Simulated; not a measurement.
Ideal-gas functions of C$_{2}$H$_{2}$ClNS, SMILES `N=C(Cl)C=S` at 298.15 K and 1 bar, from a frequency run at PBE0-D4/def2-TZVP.

Molar mass 107.56 g/mol, point group Cs (symmetry number 1), electronic degeneracy 1, moments of inertia 55.765, 311.091, 366.855 u Å². Harmonic wavenumbers (cm⁻¹, unscaled): 70, 236, 335, 482, 508, 753, 849, 945, 953, 1142, 1233, 1370, 1709, 3142, 3419.

Use S(trans) = R[1.5 ln M + 2.5 ln T − 1.1517]; rotational temperatures θ = 24.2544 K / I; S(rot) = R[ln(√π/σ · √(T³/θAθBθC)) + 1.5]; for each mode x = 1.438777 ν̃/T, S = R[x/(eˣ − 1) − ln(1 − e⁻ˣ)] and H = RT x/(eˣ − 1); 1 cm⁻¹ = 0.0119627 kJ/mol; R = 8.31446 J/(mol·K).

Question: By hand: the entropy, in J/(mol·K).

Answer: Translation 167.2. Rotation: θ = 0.4349, 0.078, 0.0661 K, giving 113.6. Vibration, mode by mode: 17.38, 7.67, 5.17, 2.95, 2.67, 1.04, 0.72, 0.49, 0.47, 0.22, 0.15, 0.09, 0.02, 0.00, 0.00, in all 39.0. Electronic 0.0. Sum 319.8 J/(mol·K).

Question: By hand: H − E and G − E in kJ/mol, counted from the electronic energy.

Answer: Zero-point energy ½ × 17146 × 0.0119627 = 102.6; thermal vibration 6.4; translation, rotation and pV give 4 RT = 9.9. H − E = 118.9 kJ/mol, and G − E = 118.9 − 298.15 × 319.8/1000 = 23.6 kJ/mol.

Vibration gives 12 % of the entropy, 17.4 J/(mol·K) of it from the mode under 150 cm⁻¹: soft modes count most, and the harmonic formula is weakest for them. The sum counts one conformer and one mirror image; others add a mixing term.

Wall times of runs on this molecule (7 atoms): PBE0-D4/def2-TZVP relaxation, 37 s; PBE0-D4/def2-TZVP vibrational analysis, 2.5 min. They ran on 2 threads of Arm Neoverse V1. The hosts were shared with other jobs. The program was a development build.
